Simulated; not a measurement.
Reaction: C3H5 (SMILES [CH2]C=C, doublet) → C3H5 (SMILES C=[C]C, doublet)
Each species at its own B3LYP-D3(BJ)/def2-TZVP minimum.

Quantity: isomerisation energy (enthalpy at 298 K, B3LYP-D3(BJ) rigid-rotor harmonic-oscillator terms), in kJ/mol. Radicals and triplets start from unrestricted determinants; spin-orbit coupling is neglected. CBS(X,Y): correlation extrapolated as X^-3, Hartree-Fock from the larger set. A bracket is a step between two methods taken in the basis named. The functionals are non-relativistic, so their misses hold any scalar relativity. Double hybrids freeze cores in their MP2 part. '+ core + X2C': CCSD(T) terms for core correlation (cc-pwCVTZ) and scalar relativity (cc-pVTZ-DK). The UHF reference of C3H5 ([CH2]C=C, doublet) is spin-contaminated (<S^2> up to 0.20 over the pure value in the sets run). The UHF reference of C3H5 (C=[C]C, doublet) is spin-contaminated (<S^2> up to 0.16 over the pure value in the sets run).

CCSD(T)/CBS(cc-pVTZ,cc-pVQZ) + [CCSDT(Q) - CCSD(T)]/cc-pVDZ + core + X2C gives 83.7 kJ/mol.

Question: How far off this value is PBE/def2-TZVPD, in which direction, and which of these levels come nearer: B3LYP/def2-TZVPD, PBE0/def2-TZVPD, wB97M-V/def2-TZVPD, B2PLYP/def2-TZVPD, CCSD(T)/CBS(cc-pVTZ,cc-pVQZ) + core + X2C?

Answer: PBE gives 80.2 kJ/mol, 3.5 kJ/mol below it. Differences of the others: B3LYP/def2-TZVPD 1.3; PBE0/def2-TZVPD -1.2; wB97M-V/def2-TZVPD 0.2; B2PLYP/def2-TZVPD -1.1; CCSD(T)/CBS(cc-pVTZ,cc-pVQZ) + core + X2C -0.3 kJ/mol. Nearer than PBE: B3LYP/def2-TZVPD, PBE0/def2-TZVPD, wB97M-V/def2-TZVPD, B2PLYP/def2-TZVPD, CCSD(T)/CBS(cc-pVTZ,cc-pVQZ) + core + X2C.
